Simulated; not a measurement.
Input file:

```yaml
crystal:
  periodic: [false, false, false]
  atoms:
    - {symbol: C, position_ang: [0.000000, 0.000000, -0.415600]}
    - {symbol: Be, position_ang: [0.000000, 0.000000, -2.039800]}
    - {symbol: H, position_ang: [0.000000, 0.000000, 2.455400]}
basis:
  gaussian: {orbitals: 6-31G, occupation: {up: {"A1": 5, "B1": 1}, down: {"A1": 4, "B1": 1}}}
magnetization: {spin_polarized: false, initial_magnetization: 1}
correlation: {method: fci, electrons: outside_noble_gas}
```

```sh
$ dft run in.yaml --threads 1 --pin off --events-out ev --progress --plain --max-ram 2393MiB
```

The program prints:

```
448 factors; integrals over basis functions are off by at most 9.6e-8 eV
mean field evaluation 1: about -1432.1952 eV, gradient 1.0e1 eV
mean field evaluation 2: about -1433.2971 eV, gradient 2.5e0 eV
mean field evaluation 4: about -1433.4042 eV, gradient 2.2e-1 eV
mean field evaluation 8: about -1433.4057 eV, gradient 1.8e-5 eV
mean field -1433.40572780 eV, -52.6766888994 hartree, gradient 1.2e-6 eV, S^2 0.750000; 0 other end points of the search recorded, 0 dependent functions left out
mean field evaluation 16: about -1435.2001 eV, gradient 4.9e0 eV
unrestricted determinant -1437.43327885 eV, -52.8246986705 hartree, S^2 2.6842
2 core orbitals not correlated: weight in the atoms' cores, before any rotation towards them, 1.000 or more for the frozen orbitals, at most 0.000 for the correlated occupied ones
reference -1433.40572780 eV, -52.6766888994 hartree; 4, 3 occupied and 14, 15 virtual orbitals, 448 factors
state -1437.62799226 eV, -52.8318542565 hartree
Total energy: -1437.62799226 eV, -52.8318542565 hartree
```

Natural occupations: 1.9648 1.7078 0.9975 0.9582 0.9581 0.2702 0.0540 0.0540 0.0143 0.0063 0.0039 0.0039 0.0033 0.0011 0.0011 0.0007 0.0006 0.0001.

Ran on 1 thread of AMD EPYC 7B13, shared host: 4.5 s wall, 0.18 GiB peak host memory.
